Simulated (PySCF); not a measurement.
# HNO3 (peroxynitrous acid) at PBE0/6-311+G(d,p)

What is the energy change on altering one bond length of HNO3 (peroxynitrous acid) at PBE0/6-311+G**? 

The results are computed with PySCF 2.14.0.

1 further run of the same task is left out (set aside as unsound or not needed). Runs told in other sessions of the task aren't counted.

## (1) The structure to begin with

The species is HNO3 (5 atoms), meant as a singlet with charge 0. SMILES: `O=NOO`. The shape is that of a GFN2-xTB optimisation. This is one conformer, not always the lowest.

Bond lengths: O1–N2 1.201 Å, N2–O3 1.273 Å, O3–O4 1.436 Å, O4–H5 0.984 Å. Angles: O1–N2–O3 119.9°, N2–O3–O4 119.3°, O3–O4–H5 102.4°.

## (2) A single-point energy at PBE0/6-311+G(d,p)

job.py

```python
# peroxynitrous acid
from pyscf import gto, dft

mol = gto.M(
    atom='''
O      0.124552    -1.726114     1.979186
N     -1.676811    -1.164222     0.717907
O     -1.452632     0.471090    -1.030978
O      0.964611     1.625977    -1.466994
H      2.040281     0.793269    -0.199083
''',
    unit='bohr',
    basis='6-311+g**',
    charge=0,
    spin=0,
    max_memory=1860,
    verbose=3,
)

ks = dft.RKS(mol, xc='pbe0')
ks.grids.level = 5
ks.conv_tol = 1e-10
ks.kernel()
if not ks.converged:
    ks = ks.newton().run(ks.mo_coeff, ks.mo_occ)

etot = ks.e_tot
print('E = %.10f Eh' % etot)
```

On the command line:

```console
$ OMP_NUM_THREADS=1 python job.py
```

The log of the run:

```text
converged SCF energy = -280.624197081144
E = -280.6241970811 Eh
```

Run time: 14 s. Hardware: 1 thread of Arm Neoverse V2, shared host; peak memory 0.46 GiB.

## (3) The distorted shape

run.py

```python
from pyscf import gto, dft

mol = gto.M(
    atom='''
O     -1.083990    -2.303519     2.197179
N     -2.885353    -1.741628     0.935900
O     -2.661175    -0.106316    -0.812985
O      0.964611     1.625977    -1.466994
H      2.040281     0.793269    -0.199083
''',
    unit='bohr',
    max_memory=1860,
    basis='6-311+g**',
    verbose=4,
)

calc0 = dft.RKS(mol)
calc0.xc = 'pbe0'
calc0.conv_tol = 1e-10
calc0.grids.level = 5
calc0.kernel()
if not calc0.converged:
    calc0 = calc0.newton().run(calc0.mo_coeff, calc0.mo_occ)

etot = calc0.e_tot
print('Final energy', etot)
```

On the command line:

```console
$ OMP_NUM_THREADS=1 python run.py
```

The log of the run:

```text
PySCF version 2.14.0

[... 84 lines left out ...]
converged SCF energy = -280.567584374015
Final energy -280.56758437401527
```

It took 17 s on 1 thread of Arm Neoverse V2, shared host; peak memory 0.46 GiB.

## (4) Outcome

Level: PBE0/6-311+G**.

| quantity | value |
| --- | --- |
| first shape: total energy | -280.62420 Eh |
| first shape: dipole moment | 0.92 D |
| first shape: HOMO energy | -9.04 eV |
| first shape: LUMO energy | -2.54 eV |
| first shape: HOMO–LUMO gap | 6.50 eV |
| distorted shape: total energy | -280.56758 Eh |
| distorted shape: dipole moment | 1.72 D |
| distorted shape: HOMO energy | -9.38 eV |
| distorted shape: LUMO energy | -6.04 eV |
| distorted shape: HOMO–LUMO gap | 3.33 eV |
| energy change with the O3–O4 bond stretched from 1.436 to 2.154 Å | 1.541 eV |

**Reading.** One bond (distorted shape) is far stretched, which a spin-restricted single reference describes badly; a broken-symmetry solution may lie lower. With the O3–O4 bond stretched from 1.436 to 2.154 Å the energy rises by 1.54 eV (149 kJ/mol). The first shape isn't relaxed at this level, so the change isn't measured from a minimum. A restricted reference can't describe the breaking bond well at this length. Mulliken charges (first shape) run from -0.20 on N2 to +0.27 on H5; in a basis this large or diffuse they mean little.
